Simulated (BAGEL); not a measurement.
# C3H4O (propargyl alcohol): HF/def2-SVPD (density fitting with cc-pvqz-jkfit)

Aim: the vertical electron affinity of C3H4O (propargyl alcohol) at HF/def2-SVPD (density fitting with cc-pvqz-jkfit), from 2 runs. 

The results are computed with BAGEL 1.2.2.

## 1. The molecule

The species is C3H4O (8 atoms), meant as a singlet with charge 0. SMILES: `C#CCO`. The coordinates come from a PBE0-D4/def2-TZVP relaxation. This is one conformer, not always the lowest.

Bond lengths: C1–C2 1.200 Å, C2–C3 1.458 Å, C3–O4 1.410 Å, C1–H5 1.064 Å, C3–H6 1.099 Å, C3–H7 1.093 Å, O4–H8 0.961 Å. Angles: C1–C2–C3 178.1°, C2–C3–O4 113.4°, C2–C1–H5 179.3°, C2–C3–H6 108.8°, C2–C3–H7 109.6°, O4–C3–H6 111.4°, O4–C3–H7 106.3°, C3–O4–H8 108.1°, H6–C3–H7 107.1°.

## 2. The energy at HF/def2-SVPD (density fitting with cc-pvqz-jkfit)

The input, input.json:

```json
{ "bagel": [

{
  "title": "molecule",
  "basis": "def2-svpd.json",
  "df_basis": "cc-pvqz-jkfit",
  "angstrom": true,
  "geometry": [
    { "atom": "C", "xyz": [   -0.636000,    1.383820,   -1.088110 ] },
    { "atom": "C", "xyz": [   -0.111980,    0.626580,   -0.318250 ] },
    { "atom": "C", "xyz": [    0.516910,   -0.328850,    0.585990 ] },
    { "atom": "O", "xyz": [   -0.281560,   -1.461500,    0.847500 ] },
    { "atom": "H", "xyz": [   -1.103180,    2.063540,   -1.761060 ] },
    { "atom": "H", "xyz": [    1.495600,   -0.613620,    0.175390 ] },
    { "atom": "H", "xyz": [    0.700350,    0.146860,    1.552640 ] },
    { "atom": "H", "xyz": [   -0.580130,   -1.816820,    0.005890 ] }
  ]
},
{
  "title": "hf"
},
{
  "title": "print",
  "file": "orbitals.molden",
  "orbitals": true
}

]}
```

The basis set def2-SVPD is read from a file made from the Basis Set Exchange's data (not shown).

On the command line:

```
BAGEL_NUM_THREADS=1 BAGEL input.json > input.out
```

Standard output:

```text
* using 1 threads per process

  ===============================================================
  ===============================================================

  *** Geometry ***

  { "atom" : "C", "xyz" : [     -1.201866,      2.615041,     -2.056230 ] },
  { "atom" : "C", "xyz" : [     -0.211612,      1.184065,     -0.601405 ] },
  { "atom" : "C", "xyz" : [      0.976818,     -0.621436,      1.107361 ] },
  { "atom" : "O", "xyz" : [     -0.532071,     -2.761835,      1.601543 ] },
  { "atom" : "H", "xyz" : [     -2.084708,      3.899525,     -3.327921 ] },
  { "atom" : "H", "xyz" : [      2.826274,     -1.159574,      0.331439 ] },
  { "atom" : "H", "xyz" : [      1.323470,      0.277525,      2.934064 ] },
  { "atom" : "H", "xyz" : [     -1.096287,     -3.433292,      0.011130 ] },

  Number of auxiliary basis functions:      628

  Since a DF basis is specified, we compute 2- and 3-index integrals:
    o Being stored without compression. Storage requirement is 0.066 GB

  Number of basis functions:      115
  Number of electrons      :       30

    * METHOD: MOLECULE                             0.51

  *** RHF ***

  === Nuclear Repulsion ===
   102.5247205755

      * DIIS with orbital gradients will be used.

  === RHF iteration (def2-svpd.json) ===
      0       -190.38967142          0.01633819           0.41
      1       -190.52592728          0.01059629           0.25
      2       -190.57723410          0.00167635           0.25
      3       -190.57913080          0.00046916           0.24
      4       -190.57926366          0.00010475           0.25
      5       -190.57927207          0.00005898           0.14
      6       -190.57927453          0.00002399           0.11
      7       -190.57927554          0.00000958           0.11
      8       -190.57927575          0.00000480           0.32
      9       -190.57927581          0.00000236           0.22
     10       -190.57927581          0.00000067           0.29
     11       -190.57927581          0.00000030           0.31
     12       -190.57927581          0.00000015           0.26
     13       -190.57927581          0.00000005           0.29
     14       -190.57927581          0.00000002           0.29
     15       -190.57927581          0.00000001           0.28
     16       -190.57927581          0.00000001           0.27
    * SCF iteration converged.

    * Permanent dipole moment:
           (   -0.197492,    -0.193237,     0.562190) a.u.

    * METHOD: HF                                   4.63

    * METHOD: PRINT                                0.05

  ===============================================================
```

It took 6 s on 1 thread of AMD EPYC 7R43 (Zen 3), shared host; peak memory 0.17 GiB.

## 3. The doublet anion, same level

The input, input.json:

```json
{ "bagel": [

{
  "title": "molecule",
  "basis": "def2-svpd.json",
  "df_basis": "cc-pvqz-jkfit",
  "angstrom": "true",
  "geometry": [
    { "atom": "C", "xyz": [      -0.636000,       1.383820,      -1.088110 ] },
    { "atom": "C", "xyz": [      -0.111980,       0.626580,      -0.318250 ] },
    { "atom": "C", "xyz": [       0.516910,      -0.328850,       0.585990 ] },
    { "atom": "O", "xyz": [      -0.281560,      -1.461500,       0.847500 ] },
    { "atom": "H", "xyz": [      -1.103180,       2.063540,      -1.761060 ] },
    { "atom": "H", "xyz": [       1.495600,      -0.613620,       0.175390 ] },
    { "atom": "H", "xyz": [       0.700350,       0.146860,       1.552640 ] },
    { "atom": "H", "xyz": [      -0.580130,      -1.816820,       0.005890 ] }
  ]
},

{
  "title": "uhf",
  "charge": -1,
  "nopen": 1
},

{
  "title": "print",
  "file": "orbitals.molden",
  "orbitals": "true"
}

]}
```

The basis set def2-SVPD is read from a file made from the Basis Set Exchange's data (not shown).

On the command line:

```
BAGEL_NUM_THREADS=1 BAGEL input.json > input.out
```

Standard output:

```text
* using 1 threads per process

  ===============================================================
  ===============================================================

  *** Geometry ***

  { "atom" : "C", "xyz" : [     -1.201866,      2.615041,     -2.056230 ] },
  { "atom" : "C", "xyz" : [     -0.211612,      1.184065,     -0.601405 ] },
  { "atom" : "C", "xyz" : [      0.976818,     -0.621436,      1.107361 ] },
  { "atom" : "O", "xyz" : [     -0.532071,     -2.761835,      1.601543 ] },
  { "atom" : "H", "xyz" : [     -2.084708,      3.899525,     -3.327921 ] },
  { "atom" : "H", "xyz" : [      2.826274,     -1.159574,      0.331439 ] },
  { "atom" : "H", "xyz" : [      1.323470,      0.277525,      2.934064 ] },
  { "atom" : "H", "xyz" : [     -1.096287,     -3.433292,      0.011130 ] },

  Number of auxiliary basis functions:      628

  Since a DF basis is specified, we compute 2- and 3-index integrals:
    o Being stored without compression. Storage requirement is 0.066 GB

  Number of basis functions:      115
  Number of electrons      :       30

    * METHOD: MOLECULE                             0.55

  *** Open-shell HF ***

  === Nuclear Repulsion ===
   102.5247205755

      * DIIS with orbital gradients will be used.

  === UHF iteration (def2-svpd.json) ===
      0       -190.15200007          0.03949358           0.69
      1       -190.35223225          0.03074766           0.62
      2       -190.42186201          0.01740576           0.60
      3       -190.46995619          0.00255136           0.58
      4       -190.47535667          0.00183644           0.47
      5       -190.47885083          0.00143326           0.30
      6       -190.48661519          0.00078265           0.59
      7       -190.48884334          0.00058846           0.60
      8       -190.49022915          0.00049347           0.38
      9       -190.48981188          0.00098588           0.24
     10       -190.49083902          0.00022439           0.60
     11       -190.49098276          0.00015489           0.66
     12       -190.49108061          0.00011488           0.67
     13       -190.49115590          0.00007793           0.63
     14       -190.49119469          0.00005269           0.58
     15       -190.49121743          0.00002407           0.60
     16       -190.49122128          0.00001134           0.44
     17       -190.49122292          0.00000631           0.30
     18       -190.49122428          0.00000430           0.60
     19       -190.49122539          0.00000315           0.61
     20       -190.49122617          0.00000245           0.50
     21       -190.49122758          0.00000177           0.63
     22       -190.49122848          0.00000136           0.63
     23       -190.49122892          0.00000121           0.67
     24       -190.49122954          0.00000109           0.64
     25       -190.49122994          0.00000096           0.58
     26       -190.49123027          0.00000083           0.61
     27       -190.49123052          0.00000070           0.36
     28       -190.49123068          0.00000058           0.37
     29       -190.49123077          0.00000044           0.61
     30       -190.49123080          0.00000034           0.61
     31       -190.49123081          0.00000028           0.49
     32       -190.49123082          0.00000018           0.71
     33       -190.49123082          0.00000014           0.70
     34       -190.49123082          0.00000012           0.68
     35       -190.49123082          0.00000010           0.61
     36       -190.49123082          0.00000009           0.64
     37       -190.49123083          0.00000008           0.54
     38       -190.49123084          0.00000006           0.24
     39       -190.49123084          0.00000004           0.62
     40       -190.49123084          0.00000003           0.61
     41       -190.49123084          0.00000002           0.48
     42       -190.49123084          0.00000001           0.66
     43       -190.49123084          0.00000001           0.67
    * SCF iteration converged.

    * S^2 (UHF) is 0.7535

    * Permanent dipole moment:
           (   -0.275407,    -0.780318,    -0.354333) a.u.

    * METHOD: UHF                                 25.28

    * METHOD: PRINT                                0.06

  ===============================================================
```

Run time: 27 s. Hardware: 1 thread of AMD EPYC 7R43 (Zen 3), shared host; peak memory 0.17 GiB.

## 4. What came out

Level: HF/def2-SVPD (density fitting with cc-pvqz-jkfit).

```
                                         quantity          value
                      singlet C3H4O: total energy  -190.57928 Eh
                     singlet C3H4O: dipole moment         1.59 D
                       singlet C3H4O: HOMO energy      -10.88 eV
                       singlet C3H4O: LUMO energy        2.45 eV
                     singlet C3H4O: HOMO–LUMO gap       13.33 eV
                      doublet anion: total energy  -190.49123 Eh
                              doublet anion: ⟨S²⟩          0.753
vertical electron affinity (to the doublet anion)      -2.396 eV
```

**Reading.** The anion lies 2.40 eV (55 kcal/mol) above the neutral: the electron isn't bound at this level, and such a value depends on the basis. Hartree–Fock misses the correlation that binds many anions.
